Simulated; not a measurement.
Frontier orbitals of CH6N2O2 (`NC(N)(O)O`).

Total charge 0; spin multiplicity 1. The structure was optimised at the PBE0-D4/def2-TZVP level. It is one conformer, not always the lowest. Basis def2-TZVPP.

```csv
functional,HOMO (eV),LUMO (eV),gap (eV)
LDA (SPW92),-6.00,-0.26,5.74
PBE,-5.83,-0.10,5.73
PBE0,-7.45,0.74,8.19
r2SCAN0,-7.70,1.22,8.92
ωB97X-V,-9.99,2.59,12.58
ωB97M-V,-9.91,2.12,12.03
```

From PBE to PBE0 the HOMO moves by −1.62 eV and the LUMO by +0.84 eV, and with ωB97M-V by −4.08 and +2.23 eV, so the gap grows from 5.72 to 12.03 eV with exact exchange. A positive LUMO is unbound and depends on the basis.

Wall times of runs on this molecule (11 atoms): PBE0-D4/def2-TZVPP single point, 2 s; PBE0-D4/def2-TZVP vibrational analysis, 99 s. They ran on 4 threads of Arm Neoverse V2. The hosts were shared, and the program was a development build.
